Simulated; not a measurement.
C2H6S, triplet, at the geometry of the source list (a higher spin typed on purpose: for a closed-shell molecule this is an excited state); R2SCAN/def2-SV(P).

A correct input:

The program was given this input:
Input:
```yaml
crystal:
  periodic: [false, false, false]
  atoms:
    - {symbol: C, position_ang: [-0.79640000, 0.53010000, 0.05840000]}
    - {symbol: C, position_ang: [0.09700000, -0.67710000, -0.14880000]}
    - {symbol: S, position_ang: [1.71710000, -0.49070000, 0.67610000]}
    - {symbol: H, position_ang: [-1.76070000, 0.36040000, -0.41580000]}
    - {symbol: H, position_ang: [-0.34760000, 1.42080000, -0.37700000]}
    - {symbol: H, position_ang: [-0.95460000, 0.70670000, 1.11970000]}
    - {symbol: H, position_ang: [-0.33710000, -1.56940000, 0.30160000]}
    - {symbol: H, position_ang: [0.27990000, -0.86670000, -1.20670000]}
    - {symbol: H, position_ang: [2.10240000, 0.58600000, -0.00740000]}
basis:
  gaussian:
    orbitals: def2-SV_P_.json
hamiltonian:
  xc: r2scan
magnetization: {spin_polarized: true, initial_magnetization: 2}
```
The basis file holds def2-SV(P) in the JSON format of the Basis Set Exchange.

It converges to -477.52886 Eh.

Edit:
Input:
```diff
 hamiltonian:
-  xc: r2scan
+  xc: r2sacn
 magnetization: {spin_polarized: true, initial_magnetization: 2}
```

What does the program do after this edit?

The functional is misspelt as r2sacn. The program stops before any SCF cycle: `Error: YAML parse error: error: line 17 column 7: hamiltonian.xc: unknown variant 'r2sacn', expected one of 'lda', 'lda-pw', 'pw92', 'pbe', 'pbesol', 'rpbe', 'revpbe', 'blyp', 'pbe0', 'revpbe0', 'b3lyp', 'b3lyp5', 'hse06', 'wpbeh', 'hiss', 'lc_wpbe', 'cam_b3ly`.

Edit:
```diff
 magnetization: {spin_polarized: true, initial_magnetization: 2}
+accuracy: tight
```

What does the program do after this edit?

accuracy has a value that isn't offered. The program stops before any SCF cycle: `Error: YAML parse error: error: line 19 column 1: unknown variant 'tight', expected one of low, medium, high`.

Edit:
```diff
 crystal:
-  periodic: [false, false, false]
+  periodic: [true, true, true]
   atoms:
```

What happens when this is run?

periodic was left true beside a Gaussian basis. The program stops before any SCF cycle: `Error: YAML parse error: error: line 2 column 3: crystal: missing field 'lattice' (a structure is typed as 'lattice' and 'atoms', a molecule's as 'atoms' in Å alone, or read from a run's directory, 'checkpoint')`.

Edit:
Input:
```diff
-    - {symbol: H, position_ang: [2.10240000, 0.58600000, -0.00740000]}
+    - {symbol: H, position_ang: [1.83269000, -0.16769000, 0.47105000]}
 basis:
```

Predict the outcome of the edited job.

Two atoms were placed far too close. The run ends without an error, but with the wrong result: -473.37780 Eh against -477.52886 Eh for the correct input (4.15 Eh).
